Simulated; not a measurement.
# singlet C2HO+ at 6 levels

Wanted: a comparison of 6 runs (HF/STO-3G, B2PLYP/STO-3G, B3LYP/STO-3G, revPBE/STO-3G, wB97X/STO-3G, BCCD(T)/STO-3G) of singlet C2HO+. 

The results are computed with an electronic-structure code.

59 further runs of the same task are left out: 9 that didn't finish, 50 set aside as unsound or not needed.

## 1. Starting point

C2HO+: 4 atoms, total charge +1, spin state singlet. SMILES of the parent species: `[CH]=C=O`. Geometry: relaxed at GFN2-xTB. That shape belongs to the parent species and isn't relaxed for this state.

Bond lengths: C1–C2 1.249 Å, C2–O3 1.178 Å, C1–H4 1.047 Å. Angles: C1–C2–O3 178.3°, C2–C1–H4 174.3°.

## 2. A single-point energy at HF/STO-3G (run 1)

Contents of molecule.yaml:

```yaml
crystal:
  periodic: [false, false, false]
  atoms:
    - symbol: C
      position_ang: [-0.171760, 0.572650, -0.276810]
    - symbol: C
      position_ang: [0.131610, -0.508290, 0.271360]
    - symbol: O
      position_ang: [0.396050, -1.519020, 0.814760]
    - symbol: H
      position_ang: [-0.355890, 1.454670, -0.809310]
basis:
  gaussian: {orbitals: STO-3G}
total_charge: 1
accuracy: high
hamiltonian: {xc: hf}
```

The run is started by

```bash
dft run molecule.yaml --threads 1 --pin off --max-ram 2610MiB --events-out events.jsonl --progress --plain --runs-dir runs
```

What it wrote:

```text
Warning: RAYON_NUM_THREADS=1 ignored (pool sized by the plan → 1); use --threads N
Functional definition: HF
  name "HF"
  exchange = exact_x
  correlation = 0
270 factors; integrals over basis functions are off by at most 2.9e-8 eV
mean field evaluation 1: about -4042.3592 eV, gradient 4.0e1 eV
mean field evaluation 2: about -4042.3854 eV, gradient 4.0e1 eV
mean field evaluation 4: about -4047.8708 eV, gradient 4.2e0 eV
mean field evaluation 8: about -4048.0306 eV, gradient 4.0e-2 eV
mean field evaluation 16: about -4048.0276 eV, gradient 2.6e-3 eV
mean field evaluation 32: about -4048.0211 eV, gradient 2.2e-2 eV
mean field evaluation 64: about -4048.0208 eV, gradient 1.5e-2 eV
mean field evaluation 96: about -4048.0133 eV, gradient 7.2e-2 eV
mean field -4048.02761066 eV, -148.7622708401 hartree, gradient 2.7e-8 eV, S^2 0.000000; 3 other end points of the search recorded, 0 dependent functions left out
reference -4048.02761066 eV, -148.7622708401 hartree; 10, 10 occupied and 6, 6 virtual orbitals, 270 factors
Total energy: -4048.02761066 eV, -148.7622708401 hartree
```

It took 0.14 s on 1 thread of Arm Neoverse V1, shared host.

## 3. The energy at B2PLYP/STO-3G (run 2)

Contents of job.yaml:

```yaml
crystal:
  periodic: [false, false, false]
  atoms:
    - {symbol: C, position_ang: [-0.171760, 0.572650, -0.276810]}
    - {symbol: C, position_ang: [0.131610, -0.508290, 0.271360]}
    - {symbol: O, position_ang: [0.396050, -1.519020, 0.814760]}
    - {symbol: H, position_ang: [-0.355890, 1.454670, -0.809310]}
basis:
  gaussian: {orbitals: STO-3G}
total_charge: 1
magnetization: {spin_polarized: false, initial_magnetization: 0}
hamiltonian: {xc: {name: B2PLYP}}
correlation: {frozen_orbitals: {C: 1, H: 0, O: 1}}
accuracy: high
```

The run is started by

```bash
dft run job.yaml --threads 1 --pin off --max-ram 2610MiB --events-out events.jsonl --progress --plain --runs-dir runs
```

What it wrote (excerpt; [...] marks lines left out):

```text
Warning: RAYON_NUM_THREADS=1 ignored (pool sized by the plan → 1); use --threads N
Functional definition: B2PLYP
  name "B2PLYP"
[...]
270 factors; integrals over basis functions are off by at most 2.9e-8 eV
[...]
mean field -4062.09092278 eV, -149.2790880279 hartree, gradient 2.3e-8 eV, S^2 0.000000; 2 other end points of the search recorded, 0 dependent functions left out; unrestricted orbitals would lower it
3 core orbitals not correlated: weight in the atoms' cores, before any rotation towards them, 1.000 or more for the frozen orbitals, at most 0.000 for the correlated occupied ones
reference -4062.09093614 eV, -149.2790885191 hartree; 7, 7 occupied and 6, 6 virtual orbitals, 270 factors
second order -6.95097653 eV of doubles, -0.00000000 eV of singles
Total energy: -4063.96769981 eV, -149.3480583116 hartree
```

Run time: 4.8 s. Hardware: 1 thread of Arm Neoverse V1, shared host.

Runs 3 to 4 aren't shown in full; the table further down has their settings and results.

## 4. The energy at wB97X/STO-3G (run 5)

Contents of molecule.yaml:

```yaml
crystal:
  periodic: [false, false, false]
  atoms:
    - {symbol: C, position_ang: [-0.171760, 0.572650, -0.276810]}
    - {symbol: C, position_ang: [0.131610, -0.508290, 0.271360]}
    - {symbol: O, position_ang: [0.396050, -1.519020, 0.814760]}
    - {symbol: H, position_ang: [-0.355890, 1.454670, -0.809310]}
basis:
  gaussian:
    orbitals: STO-3G
total_charge: 1
magnetization:
  spin_polarized: false
hamiltonian:
  xc: {name: wB97X}
accuracy: high
```

The run is started by

```bash
dft run molecule.yaml --threads 1 --pin off --max-ram 2610MiB --events-out events.jsonl --progress --plain --runs-dir runs
```

What it wrote (excerpt; [...] marks lines left out):

```text
Warning: RAYON_NUM_THREADS=1 ignored (pool sized by the plan → 1); use --threads N
Functional definition: wB97X
  name "wB97X"
[...]
      + exact_x_lr(omega)
[...]
      + integral(e_c_pw_opposite_spin*poly(b97_u_opposite, 1, cos1, cos2, cos3, cos4))
270 factors; integrals over basis functions are off by at most 2.9e-8 eV
122 factors; integrals over basis functions are off by at most 5.7e-10 eV
[...]
mean field -4068.53421711 eV, -149.5158747271 hartree, gradient 1.3e-8 eV, S^2 0.000000; 2 other end points of the search recorded, 0 dependent functions left out
reference -4068.53421605 eV, -149.5158746881 hartree; 10, 10 occupied and 6, 6 virtual orbitals, 270 factors
Total energy: -4068.53421605 eV, -149.5158746881 hartree
```

It took 15 s on 1 thread of Arm Neoverse V1, shared host; peak memory 0.19 GiB.

## 5. The energy at BCCD(T)/STO-3G (run 6)

Contents of input.yaml:

```yaml
crystal:
  periodic: [false, false, false]
  atoms:
    - {symbol: C, position_ang: [-0.171760, 0.572650, -0.276810]}
    - {symbol: C, position_ang: [0.131610, -0.508290, 0.271360]}
    - {symbol: O, position_ang: [0.396050, -1.519020, 0.814760]}
    - {symbol: H, position_ang: [-0.355890, 1.454670, -0.809310]}
basis:
  gaussian: {orbitals: STO-3G}
total_charge: 1
magnetization: {spin_polarized: false, initial_magnetization: 0}
correlation: {method: bccd_t, frozen_orbitals: {C: 1, H: 0, O: 1}}
accuracy: high
scf: {omitted_lower_state_checks: [cluster_reference, increment]}
```

The run is started by

```bash
dft run input.yaml --threads 1 --pin off --max-ram 2610MiB --events-out events.jsonl --progress --plain --runs-dir runs
```

What it wrote:

```text
Warning: RAYON_NUM_THREADS=1 ignored (pool sized by the plan → 1); use --threads N
[... 14 lines left out ...]
3 core orbitals not correlated: weight in the atoms' cores, before any rotation towards them, 1.000 or more for the frozen orbitals, at most 0.000 for the correlated occupied ones
[... 49 lines left out ...]
Total energy: -4053.92424822 eV, -148.9789682734 hartree
Checks for a lower state left out: cluster_reference, increment
```

Run time: 0.28 s. Hardware: 1 thread of Arm Neoverse V1, shared host.

## 6. Overview of the runs

```csv
run,level,frozen core orbitals,energy (Eh),wall time
1,HF/STO-3G,–,-148.762271,0.14 s
2,B2PLYP/STO-3G,3,-149.348058,4.8 s
3,B3LYP/STO-3G,–,-149.533264,2.9 s
4,revPBE/STO-3G,–,-149.523592,2.6 s
5,wB97X/STO-3G,–,-149.515875,15 s
6,BCCD(T)/STO-3G,3,-148.978968,0.28 s
```

## 7. Summary of results

| quantity | value |
| --- | --- |
| run 6: total energy | -148.97897 Eh |
| run 6: correlation energy (3 core orbitals frozen) | -216.7 mEh |
| run 6: (T) correction | -10.75 mEh |

In words: Totals of different functionals can't be ranked against each other. In runs 2, 6 the log says that unrestricted orbitals would lower the reference, so the values rest on an unstable closed-shell determinant (other closed-shell runs at this shape may share the fault). In runs 1, 2, 3, 4, 5, 6 the basis is minimal, so the values are rough. All runs together took 26 s, the longest 15 s.
